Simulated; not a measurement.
The pair A = HF (SMILES F) (first 2 atoms), B = HF (SMILES F); geometry from B3LYP-D3(BJ)/def2-TZVP.
(charge 0, multiplicity 1):
```xyz
4

F     -0.0019    -0.0457     0.2412
H     -0.5306    -0.7020    -0.1468
F     -0.1421    -0.3361     2.9375
H      0.0030    -0.1143     2.0442
```

Frozen-core correlation.

Programs: an electronic-structure code with Gaussian orbitals.

The counterpoise-corrected interaction energy is E(AB) − E(A in the pair's basis) − E(B in the pair's basis). Total energies (hartree):

```json
[
 {"level": "HF/aug-cc-pVTZ", "AB": "-200.1268750", "A in the pair's basis": "-100.0606161", "B in the pair's basis": "-100.0602357"},
 {"level": "CCSD(T)/aug-cc-pVTZ", "AB": "-200.7067633", "A in the pair's basis": "-100.3500560", "B in the pair's basis": "-100.3497536"},
 {"level": "HF/aug-cc-pVQZ", "AB": "-200.1417690", "A in the pair's basis": "-100.0679799", "B in the pair's basis": "-100.0676420"},
 {"level": "CCSD(T)/aug-cc-pVQZ", "AB": "-200.7621459", "A in the pair's basis": "-100.3775164", "B in the pair's basis": "-100.3773141"}
]
```

### Question
Work out the counterpoise-corrected interaction energy at the basis-set limit: extrapolate the CCSD(T) correlation part as X⁻³, take Hartree–Fock from the larger set.

### Answer

1. Differences (1 hartree = 627.509 kcal/mol): HF/aug-cc-pVTZ -3.780; CCSD(T)/aug-cc-pVTZ -4.363; HF/aug-cc-pVQZ -3.857; CCSD(T)/aug-cc-pVQZ -4.590.
2. Correlation parts, CCSD(T) less HF: -0.584 in aug-cc-pVTZ (X = 3), -0.733 in aug-cc-pVQZ (X = 4).
3. Limit (4³·(-0.733) − 3³·(-0.584))/(4³ − 3³) = -0.842; with HF/aug-cc-pVQZ it gives -4.699.
Result: -4.70 kcal/mol, against -4.36 at CCSD(T)/aug-cc-pVTZ. It is an estimate of this method's limit, not of the exact value.
